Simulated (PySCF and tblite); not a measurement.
Results of a calculation; reference values are marked as such.
C₃H₈O₂, numbered as in [CH3:1][O:2][CH2:3][CH2:4][OH:5].

The ensemble was built from 150 distance-geometry starts (ETKDG and KDG, MMFF94s, GFN2-xTB) and rests on PBE0-D3(BJ)/def2-SVP geometries. Free energies are PBE0-D3(BJ)/def2-TZVP single points with GFN2-xTB rigid-rotor and vibrational terms (modes under about 100 cm⁻¹ blended into free rotors). Symmetry numbers and mirror images are counted. Conformers within 4 kcal/mol (GFN2-xTB free energy) were kept, 7 at most. Run with PySCF (density fitting) and tblite.

An NOE distance is ⟨r⁻⁶⟩^(−1/6) over all pairs of like atoms and, for the average, over conformers.

Torsions listed: C1–O2–C3–C4, O2–C3–C4–O5, C3–C4–O5–H5. Of a mirror pair one member is shown.

| conformer | shape | weight % |
| --- | --- | --- |
| 1 | -173°, 58°, -48° | 89.2 |
| 2 | 82°, 52°, -39° | 8.9 |
| 3 | 180°, 179°, 68° | 1.4 |
| 4 | -76°, 70°, 62° | 0.2 |

Not shown: 3 more, 0.3 % in all.

(1) Which H–H contacts under 3.5 Å would NOEs report (pairs on one atom left out) at 298.15 K?

## Answers

(1) 
| pair | in 1 (Å) | in 2 (Å) | in 3 (Å) | in 4 (Å) | average (Å) |
| --- | --- | --- | --- | --- | --- |
| H4 ··· H5 | 2.53 | 2.58 | 2.49 | 2.51 | 2.54 |
| H3 ··· H4 | 2.57 | 2.57 | 2.69 | 2.55 | 2.57 |
| H1 ··· H3 | 2.80 | 2.95 | 2.80 | 2.96 | 2.81 |
| H3 ··· H5 | 3.01 | 2.92 | 2.68 | 2.73 | 2.99 |

Longer pairs under the limit may be missing.

Timing: the run behind this (13 atoms in its input) took 2.4 min of wall time on one thread of Arm Neoverse V2. The host was shared with other jobs.
